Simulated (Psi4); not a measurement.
# CH3B (SMILES B[CH]): UHF/pcseg-0 (density fitting)

What is the energy change on altering one bond length of CH3B at UHF/pcseg-0 (density fitting)? 

Program for the calculation: Psi4 1.11.

2 further runs of the same task are left out: 2 set aside as unsound or not needed.

### 1 Starting point

CH3B: 5 atoms, total charge 0, spin state triplet. As SMILES, `B[CH]`. Geometry: relaxed at GFN2-xTB.

Bond lengths: B1–C2 1.463 Å, B1–H3 1.182 Å, B1–H4 1.174 Å, C2–H5 1.068 Å. Angles: B1–C2–H5 150.8°, C2–B1–H3 120.4°, C2–B1–H4 121.9°, H3–B1–H4 117.7°.

### 2 The response to a field at UHF/pcseg-0 (density fitting)

Input file ch3b.in:

```
memory 1600 mb

molecule geom {
  0 3
  B
  C 1 r2
  H 1 r3 2 a3
  H 1 r4 3 a4 2 d4
  H 2 r5 1 a5 4 d5

  r2 = 1.462604
  r3 = 1.181517
  a3 = 120.42239
  r4 = 1.174309
  a4 = 117.71873
  d4 = -179.97203
  r5 = 1.068014
  a5 = 150.80989
  d5 = 179.97404
}

set basis pcseg-0
set reference uhf
set scf_type df

E, wfn = properties('hf', properties=['dipole_polarizabilities'], return_wfn=True)
print_variables()
```

On the command line:

```console
$ psi4 ch3b.in ch3b.out -n 1
```

ch3b.out:

```text
Psi4 1.11 release

   => Loading Basis Set <=

    Name: PCSEG-0
    Role: ORBITAL
    Keyword: BASIS

         ---------------------------------------------------------
                                   SCF
                              UHF Reference
                        1 Threads,   1525 MiB Core
         ---------------------------------------------------------

  ==> Geometry <==

    Molecular point group: c1
    Full point group: C1

    Geometry (in Angstrom), charge = 0, multiplicity = 3:

       Center              X                  Y                   Z               Mass
    ------------   -----------------  -----------------  -----------------  -----------------
         B           -0.000018522809    -0.020995237245    -0.719758850352    11.009305360000
         C           -0.000018522809    -0.020995237245     0.742845149648    12.000000000000
         H           -0.000018522809     0.997845605843    -1.318044532736     1.007825032230
         H            0.000488951465    -1.018395367132    -1.339592982078     1.007825032230
         H           -0.000047540806     0.499884774231     1.675228073665     1.007825032230

  Running in c1 symmetry.

  Rotational constants: A =      7.44456  B =      0.89863  C =      0.80184 [cm^-1]
  Rotational constants: A = 223182.24321  B =  26940.24745  C =  24038.56170 [MHz]
  Nuclear repulsion =   22.748851701930988

  Charge       = 0
  Multiplicity = 3
  Electrons    = 14
  Nalpha       = 8
  Nbeta        = 6

  ==> Algorithm <==

  SCF Algorithm Type is DF.
  DIIS enabled.
  MOM disabled.
  Fractional occupation disabled.
  Guess Type is SAD.
  Energy threshold   = 1.00e-06
  Density threshold  = 1.00e-06
  Integral threshold = 1.00e-12

  ==> Primary Basis <==

  Basis Set: PCSEG-0
    Blend: PCSEG-0
    Number of shells: 16
    Number of basis functions: 24
    Number of Cartesian functions: 24
    Spherical Harmonics?: true
    Max angular momentum: 1

   => Loading Basis Set <=

    Name: (PCSEG-0 AUX)
    Role: JKFIT
    Keyword: DF_BASIS_SCF

  ==> Integral Setup <==

  DFHelper Memory: AOs need 0.001 GiB; user supplied 1.118 GiB.
  SCF_SUBTYPE=INCORE selected. In-core MEM_DF algorithm will be used.
  Using in-core AOs.

  ==> MemDFJK: Density-Fitted J/K Matrices <==

    J tasked:                   Yes
    K tasked:                   Yes
    wK tasked:                   No
    Memory [MiB]:              1144
    Algorithm:                 Core
    Schwarz Cutoff:           1E-12
    Mask sparsity (%):       0.0000
    Fitting Condition:        1E-10

   => Auxiliary Basis Set <=

  Basis Set: (PCSEG-0 AUX)
    Blend: DEF2-UNIVERSAL-JKFIT
    Number of shells: 68
    Number of basis functions: 204
    Number of Cartesian functions: 238
    Spherical Harmonics?: true
    Max angular momentum: 4

  Minimum eigenvalue in the overlap matrix is 1.3645632147E-02.
  Reciprocal condition number of the overlap matrix is 3.2906314571E-03.
    Using symmetric orthogonalization.

  ==> Pre-Iterations <==

  SCF Guess: Superposition of Atomic Densities via on-the-fly atomic UHF (no occupation information).

   -------------------------
    Irrep   Nso     Nmo
   -------------------------
     A         24      24
   -------------------------
    Total      24      24
   -------------------------

  ==> Iterations <==

                           Total Energy        Delta E     RMS |[F,P]|

   @DF-UHF iter SAD:   -63.04522667591421   -6.30452e+01   0.00000e+00
   @DF-UHF iter   1:   -63.97652367124982   -9.31297e-01   6.46325e-03 ADIIS/DIIS
   @DF-UHF iter   2:   -64.00819598976757   -3.16723e-02   2.52349e-03 ADIIS/DIIS
   @DF-UHF iter   3:   -64.01576653376732   -7.57054e-03   1.22096e-03 ADIIS/DIIS
   @DF-UHF iter   4:   -64.01804466143851   -2.27813e-03   4.89026e-04 ADIIS/DIIS
   @DF-UHF iter   5:   -64.01841175059390   -3.67089e-04   1.42975e-04 ADIIS/DIIS
   @DF-UHF iter   6:   -64.01844269588905   -3.09453e-05   2.95112e-05 DIIS
   @DF-UHF iter   7:   -64.01844354604327   -8.50154e-07   1.12776e-05 DIIS
   @DF-UHF iter   8:   -64.01844365098819   -1.04945e-07   4.96835e-06 DIIS
   @DF-UHF iter   9:   -64.01844367647107   -2.54829e-08   1.38023e-06 DIIS
   @DF-UHF iter  10:   -64.01844367883766   -2.36659e-09   3.93668e-07 DIIS
  Energy and wave function converged.

  ==> Post-Iterations <==

   @Spin Contamination Metric:   1.508062896E-02
   @S^2 Expected:                2.000000000E+00
   @S^2 Observed:                2.015080629E+00
   @S   Expected:                1.000000000E+00
   @S   Observed:                1.000000000E+00

    Orbital Energies [Eh]
    ---------------------

    Alpha Occupied:

       1A    -11.265885     2A     -7.605241     3A     -0.972602
       4A     -0.706194     5A     -0.572363     6A     -0.539383
       7A     -0.432722     8A     -0.389584

    Alpha Virtual:

       9A      0.123719    10A      0.232840    11A      0.296895
      12A      0.303974    13A      0.346556    14A      0.439962
      15A      0.611936    16A      0.682976    17A      0.714602
      18A      0.866775    19A      1.019572    20A      1.091871
      21A      1.105606    22A      1.128042    23A      1.205275
      24A      1.346858

    Beta Occupied:

       1A    -11.223055     2A     -7.607021     3A     -0.812658
       4A     -0.672595     5A     -0.536407     6A     -0.495065

    Beta Virtual:

       7A      0.029633     8A      0.132097     9A      0.236221
      10A      0.258163    11A      0.305160    12A      0.321314
      13A      0.379089    14A      0.449818    15A      0.627564
      16A      0.725455    17A      0.735994    18A      0.947358
      19A      1.114129    20A      1.120567    21A      1.157990
      22A      1.195155    23A      1.257532    24A      1.386905

    Final Occupation by Irrep:
              A
    DOCC [     6 ]
    SOCC [     2 ]
    NA   [     8 ]
    NB   [     6 ]

  @DF-UHF Final Energy:   -64.01844367883766

   => Energetics <=

    Nuclear Repulsion Energy =             22.7488517019309882
    One-Electron Energy =                -129.7038123652224328
    Two-Electron Energy =                  42.9365169844537817
    Total Energy =                        -64.0184436788376559

  UHF NO Occupations:
  HONO-2 :    6  A 1.9942172
  HONO-1 :    7  A 1.0000000
  HONO-0 :    8  A 1.0000000
  LUNO+0 :    9  A 0.0057828
  LUNO+1 :   10  A 0.0011591
  LUNO+2 :   11  A 0.0005699
  LUNO+3 :   12  A 0.0000452

Computation Completed

Properties will be evaluated at   0.000000,   0.000000,   0.000000 [a0]

Properties computed using the HF density matrix

 Multipole Moments:

 ------------------------------------------------------------------------------------
     Multipole            Electronic (a.u.)      Nuclear  (a.u.)        Total (a.u.)
 ------------------------------------------------------------------------------------

 L = 1.  Multiply by 2.5417464519 to convert [e a0] to [Debye]
 Dipole X            :         -0.0005856            0.0004141           -0.0001715
 Dipole Y            :         -0.2802261            0.4693842            0.1891581
 Dipole Z            :          0.5388344           -0.2345770            0.3042574
 Magnitude           :                                                    0.3582644

 ------------------------------------------------------------------------------------

         ---------------------------------------------------------
                       CPSCF Linear Response Solver
         ---------------------------------------------------------

   ==> Requested Responses <==

    Dipole polarizabilities

   ==> Coupled-Perturbed UHF Solver <==

    Maxiter             =         100
    Convergence         =   1.000E-06
    Number of equations =           6
   -----------------------------------------------------
     Iter   Residual RMS      Max RMS  Remain  Time [s]
   -----------------------------------------------------
    Guess      1.789e+00    1.791e+00       3         0
        1      4.084e-01    5.242e-01       3         0
        2      1.229e-01    1.611e-01       3         0
        3      4.027e-02    6.240e-02       3         0
        4      1.027e-02    1.637e-02       3         0
        5      2.775e-03    5.167e-03       3         0
        6      9.843e-04    1.786e-03       3         0
        7      3.234e-04    5.748e-04       3         0
        8      9.437e-05    1.852e-04       3         0
        9      2.143e-05    3.406e-05       3         0
       10      4.490e-06    6.763e-06       3         0
       11      1.278e-06    1.948e-06       2         0
       12      4.833e-07    5.343e-07       0         0
   -----------------------------------------------------

    Solver has converged.

   ==> Response Properties <==

    => Dipole polarizabilities <=

              X          Y          Z
    ----- ---------- ---------- ----------
      X     11.25286   -0.00183   -0.00149
      Y     -0.00183   19.09861    1.11943
      Z     -0.00149    1.11943   27.19609

	total time  =          0 seconds =       0.00 minutes

  Variable Map:
  ----------------------------------------------------------------------------
  "CURRENT ENERGY"           =>     -64.018443678838
  "CURRENT REFERENCE ENERGY" =>     -64.018443678838
  "DD SOLVATION ENERGY"      =>       0.000000000000
  "DIPOLE POLARIZABILITY XX" =>      11.252858136683
  "DIPOLE POLARIZABILITY XY" =>      -0.001833620479
  "DIPOLE POLARIZABILITY XZ" =>      -0.001488619057
  "DIPOLE POLARIZABILITY YX" =>      -0.001833808521
  "DIPOLE POLARIZABILITY YY" =>      19.098608507771
  "DIPOLE POLARIZABILITY YZ" =>       1.119431450411
  "DIPOLE POLARIZABILITY ZX" =>      -0.001488654742
  "DIPOLE POLARIZABILITY ZY" =>       1.119431306960
  "DIPOLE POLARIZABILITY ZZ" =>      27.196091030021
  "HF KINETIC ENERGY"        =>      64.076535943203
  "HF POTENTIAL ENERGY"      =>    -128.094979622041
  "HF TOTAL ENERGY"          =>     -64.018443678838
  "HF VIRIAL RATIO"          =>       1.999093392558
  "NUCLEAR REPULSION ENERGY" =>      22.748851701931
  "ONE-ELECTRON ENERGY"      =>    -129.703812365222
  "PCM POLARIZATION ENERGY"  =>       0.000000000000
  "PE ENERGY"                =>       0.000000000000
  "SCF ITERATION ENERGY"     =>     -64.018443678838
  "SCF ITERATIONS"           =>      10.000000000000
  "SCF TOTAL ENERGY"         =>     -64.018443678838
  "TWO-ELECTRON ENERGY"      =>      42.936516984454

  Array Variable Map:
  ----------------------------------------------------------------------------
  "HF DIPOLE"                =>      -0.000171454223 ... 0.304257389702 1 by 3
  "SCF DIPOLE"               =>      -0.000171454223 ... 0.304257389702 1 by 3
  "SCF TOTAL ENERGIES"       =>     -63.045226675914 ... -64.018443678838 1 by 11

    Psi4 run time: 0:00:00.42
```

Run time: 1.2 s. Hardware: 1 thread of INTEL XEON PLATINUM 8581C at 2.30GHz (Emerald Rapids), shared host; peak memory 0.19 GiB.

[end of part 1 of 2]
